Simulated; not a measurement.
Molecular dynamics of C2H3ClO

Input file:

```yaml
crystal:
  periodic: [false, false, false]
  atoms:
    - { symbol: O, position_ang: [-0.852477, 1.243012, 0.098124] }
    - { symbol: C, position_ang: [0.270323, 0.543701, 0.273877] }
    - { symbol: C, position_ang: [0.471311, -0.731637, -0.079134] }
    - { symbol: Cl, position_ang: [-0.80248, -1.631642, -0.844602] }
    - { symbol: H, position_ang: [-1.497897, 0.659976, -0.33225] }
    - { symbol: H, position_ang: [1.067798, 1.1155, 0.755893] }
    - { symbol: H, position_ang: [1.404823, -1.26701, 0.082392] }
basis:
  gaussian: { orbitals: def2-SVP }
hamiltonian:
  xc: pbe0
md:
  timestep: 1.0
  n_steps: 300
  ensemble: nve
  temperature: 300.0
  initial_velocities: maxwell_boltzmann
  seed: 61216
scf:
  lower_state_search: "off"
```

Run as:

```bash
$ dft run input.yaml --threads 1 --pin off --max-ram 2048MiB --backend cpu --events-out ev --progress --plain --runs-dir out
```

It starts from a relaxed structure.

Output, in part (step lines, the closing report, with atoms numbered from 0):

```
md step     0: t =     0.00 fs  T =   300.0 K  F+E_penalty+E_count = -16675.97570264 eV  E_kin = 0.193890 eV  conserved = -16675.78181264 eV  (15 SCF iters)
md step     1: t =     1.00 fs  T =   277.2 K  F+E_penalty+E_count = -16675.95995102 eV  E_kin = 0.179182 eV  conserved = -16675.78076934 eV  (21 SCF iters)
md step     2: t =     2.00 fs  T =   230.1 K  F+E_penalty+E_count = -16675.92783758 eV  E_kin = 0.148686 eV  conserved = -16675.77915173 eV  (20 SCF iters)
md step     3: t =     3.00 fs  T =   192.8 K  F+E_penalty+E_count = -16675.90349824 eV  E_kin = 0.124575 eV  conserved = -16675.77892279 eV  (20 SCF iters)
md step     4: t =     4.00 fs  T =   171.1 K  F+E_penalty+E_count = -16675.89061887 eV  E_kin = 0.110569 eV  conserved = -16675.78004948 eV  (20 SCF iters)
md step     5: t =     5.00 fs  T =   143.1 K  F+E_penalty+E_count = -16675.87307411 eV  E_kin = 0.092517 eV  conserved = -16675.78055752 eV  (20 SCF iters)
md step     6: t =     6.00 fs  T =   101.2 K  F+E_penalty+E_count = -16675.84450443 eV  E_kin = 0.065435 eV  conserved = -16675.77906943 eV  (20 SCF iters)
md step     7: t =     7.00 fs  T =    74.5 K  F+E_penalty+E_count = -16675.82607082 eV  E_kin = 0.048149 eV  conserved = -16675.77792164 eV  (21 SCF iters)
[... lines left out ...]
md step   297: t =   297.00 fs  T =   212.0 K  F+E_penalty+E_count = -16675.91627220 eV  E_kin = 0.136990 eV  conserved = -16675.77928191 eV  (20 SCF iters)
md step   298: t =   298.00 fs  T =   214.7 K  F+E_penalty+E_count = -16675.91814812 eV  E_kin = 0.138753 eV  conserved = -16675.77939470 eV  (20 SCF iters)
md step   299: t =   299.00 fs  T =   222.3 K  F+E_penalty+E_count = -16675.92429230 eV  E_kin = 0.143641 eV  conserved = -16675.78065088 eV  (20 SCF iters)
md step   300: t =   300.00 fs  T =   210.6 K  F+E_penalty+E_count = -16675.91696400 eV  E_kin = 0.136133 eV  conserved = -16675.78083115 eV  (20 SCF iters)
Total energy: -16675.91698287 eV, -612.8286457778 hartree
Atom 0 at    -0.846256     1.230898     0.109477 Å, force    -0.442571     0.877344    -0.134091 eV/Å
Atom 1 at     0.267856     0.550912     0.256056 Å, force     0.907125     0.209406     0.616997 eV/Å
Atom 2 at     0.452245    -0.720748    -0.057032 Å, force    -0.039058    -1.105682    -0.586117 eV/Å
Atom 3 at    -0.798984    -1.631522    -0.847078 Å, force    -0.303330     0.025174    -0.009991 eV/Å
Atom 4 at    -1.442236     0.680293    -0.406250 Å, force    -0.474993    -0.226832    -0.151925 eV/Å
Atom 5 at     1.100102     1.103491     0.703757 Å, force    -0.126254     0.109023     0.084215 eV/Å
Atom 6 at     1.351743    -1.302911     0.064396 Å, force     0.479082     0.111566     0.180912 eV/Å
Dipole moment:     0.139549     0.031098     0.010881 e Å
```

The steps, from the saved trajectory:

```csv
time (fs),T (K),potential energy less start (eV),conserved less start (meV/atom)
0.0,300,0.000,0.00
10.0,118,0.119,0.23
20.0,129,0.113,0.34
30.0,174,0.083,0.17
40.0,147,0.100,0.17
50.0,128,0.114,0.35
60.0,274,0.017,0.07
70.0,95,0.134,0.16
80.0,130,0.113,0.36
90.0,164,0.090,0.26
100.0,164,0.089,0.07
110.0,138,0.106,0.26
120.0,229,0.048,0.26
130.0,74,0.148,0.19
140.0,140,0.106,0.31
150.0,173,0.085,0.33
160.0,163,0.090,0.15
170.0,143,0.103,0.21
180.0,185,0.077,0.36
190.0,70,0.150,0.25
200.0,188,0.074,0.18
210.0,192,0.071,0.28
220.0,143,0.103,0.22
230.0,139,0.105,0.14
240.0,200,0.067,0.28
250.0,84,0.142,0.33
260.0,193,0.070,0.10
270.0,206,0.062,0.21
280.0,103,0.129,0.33
290.0,120,0.118,0.23
300.0,211,0.059,0.14
```

The run went to its last step. The conserved energy stayed within 0.57 meV per atom of its start (net change 0.14 meV per atom), so the integration is sound. The temperature averaged 0.50 of the 300 K drawn at the start: a run that starts near a minimum puts about half its kinetic energy into the potential. A run of 0.3 ps of so small a system gives no equilibrium averages.

The same pairs are bonded in the first frame and the last. Pairs count as bonded within 1.25 times the sum of covalent radii (0.12 Å more for H–H).

Last frame:

```xyz
7
Properties=species:S:1:pos:R:3
O -0.846 1.231 0.110
C 0.268 0.551 0.256
C 0.452 -0.721 -0.057
Cl -0.799 -1.631 -0.847
H -1.442 0.680 -0.406
H 1.100 1.103 0.704
H 1.352 -1.303 0.064
```

The run took 8.5 min on 1 CPU thread of a shared host.
